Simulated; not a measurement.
Chalcopyrite AgGaSe2, treated with PBE-D4 (PAW).

Numerical settings: plane-wave cutoff 520 eV, 8×8×8 k mesh, Fermi–Dirac smearing 0.01 eV, no spin polarisation, scalar-relativistic PAW data made under PBE.

Energies at three volumes about the minimum:

```
V (Å³/atom)  E − E_lowest (meV/atom)
-----------  -----------------------
24.052                          1.84
24.543                          0.00
25.033                          1.73
```

**Question.** Fit a parabola by hand: where is the minimum, and what is the bulk modulus?

**Answer.** Slopes: (0.00 − 1.84)/(24.543 − 24.052) = -3.747 and (1.73 − 0.00)/(25.033 − 24.543) = 3.531 meV/Å³. Curvature E″ = 2 × (3.531 − (-3.747))/(25.033 − 24.052) = 14.838 meV/Å⁶. From the middle of the first interval, the slope vanishes at V0 = 24.2975 − (-3.747)/14.838 = 24.550 Å³/atom. B = V0 E″ = 24.550 × 14.838 meV/Å³ × 0.1602 GPa per meV/Å³ = 58.4 GPa. The full Birch–Murnaghan fit to all volumes gives V0 = 24.541 Å³/atom and B0 = 58.1 GPa.

Shape and atoms are relaxed at each volume.
